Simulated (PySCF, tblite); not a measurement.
Isomers of C4H10N (doublet state), one GFN2-xTB conformer each. Single-point energies are computed at B3LYP/pcH-1 (PySCF, gas phase, no added dispersion term), electronic only. GFN2-xTB treats the open shell by occupation alone, and not every SCF solution was tested for stability.

**Question.** Rank them by B3LYP/pcH-1 energy, lowest first (kJ/mol).
A. `[CH2:1][NH:2][CH:3]([CH3:4])[CH3:5]` (doublet state) with H–C1–N2–C3 41° and -174°, C1–N2–C3–C4 73°
B. `[CH2:1][C:2]([CH3:3])([CH3:4])[NH2:5]` (doublet state) with H–C1–C2–C3 -38° and 159°, C1–C2–N5–H -61° and 59°
C. `[CH2:1][C@H:2]([CH3:3])[NH:4][CH3:5]` (doublet state) with H–C1–C2–C3 -160° and 38°, C1–C2–N4–C5 -76°
D. `[CH3:1][N:2][CH:3]([CH3:4])[CH3:5]` (doublet state) with C1–N2–C3–C4 93°

**Answer.** A (0.0), B (12.8), D (15.3), C (49.5).

Neighbours under 21 kJ/mol apart ([CH2]NC(C)C and [CH2]C(C)(C)N; [CH2]C(C)(C)N and C[N]C(C)C) can change places with a better method, another conformer or zero-point energy. GFN2-xTB itself gives, in the same order: 0.9, 46.0, 0.0, 54.1. GFN2-xTB puts C[N]C(C)C lowest instead; measured from each level's own lowest isomer, the values differ by up to 33.2 kJ/mol ([CH2]C(C)(C)N: 46.0 against 12.8).

**Question.** What happens when harmonic zero-point energies from GFN2-xTB frequencies are added?

**Answer.** 
```tsv
SMILES	ZPE (kJ/mol)	electronic (kJ/mol)	with ZPE (kJ/mol)
[CH2]NC(C)C	347.8	0.0	0.0
[CH2]C(C)(C)N	344.4	12.8	9.5
C[N]C(C)C	345.1	15.3	12.7
[CH2][C@H](C)NC	344.5	49.5	46.2
```

The zero-point energies span 3.4 kJ/mol. The order is unchanged.

Wall-clock times with 15 atoms in the input: PySCF (4 runs), 30 to 46 s each. They ran on one thread of Arm Neoverse V1 or Intel Xeon Platinum 8488C. The hosts were shared with other jobs.
